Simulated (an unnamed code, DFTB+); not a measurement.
Redistribution: C3H5N + CH2O2 → C3H5NO + H2CO

Species: C3H5N (propanenitrile) `CCC#N`, singlet; CH2O2 (formic acid) `O=CO`, singlet; C3H5NO `N#CCCO`, singlet; H2CO (formaldehyde) `C=O`, singlet. The partners trade H for OH; both sit on C, so the bond types are kept.

Shapes, held fixed at every level: PBE0-D4/def2-TZVP. Flexible molecules stand in one conformer, not always the lowest. Programs: unnamed code, DFTB+ 25.1. The zero-point and thermal change to 298 K, harmonic and unscaled (PBE0-D4/def2-TZVP), is -3.7 kJ/mol.

Estimate ΔH(298 K) of this reaction.

The highest level, CCSD(T)/CBS estimate, gives ΔH(298 K) = +121.6 kJ/mol; the levels span +87.8 to +135.6. The column of differences is taken from that level and isn't an error. No measured value is set beside it here. The CBS estimate extrapolates MP2 from def2-TZVPP and def2-QZVPP and adds CCSD(T) − MP2 in the triple-zeta set, cores frozen.

```tsv
level	kind	ΔH(298 K) (kJ/mol)	less CCSD(T)/CBS estimate
DFTB2-D4	semi-empirical	+87.8	-33.8
B3LYP-D4/def2-TZVPP	global hybrid	+127.4	+5.8
BHLYP-D4/def2-TZVPP	global hybrid	+126.1	+4.5
r2SCAN0-D4/def2-TZVPP	global hybrid	+135.6	+14.0
wB97M-V/def2-TZVPP	range-separated hybrid	+127.6	+6.0
MP2/def2-TZVPP	perturbation theory	+128.8	+7.2
CCSD/def2-SVP	coupled cluster or CI	+126.6	+5.0
CCSD(T)/def2-TZVPP	coupled cluster or CI	+122.4	+0.8
CCSD(T)/CBS estimate	coupled cluster or CI	+121.6	0.0
```

The unnamed code was a development build.
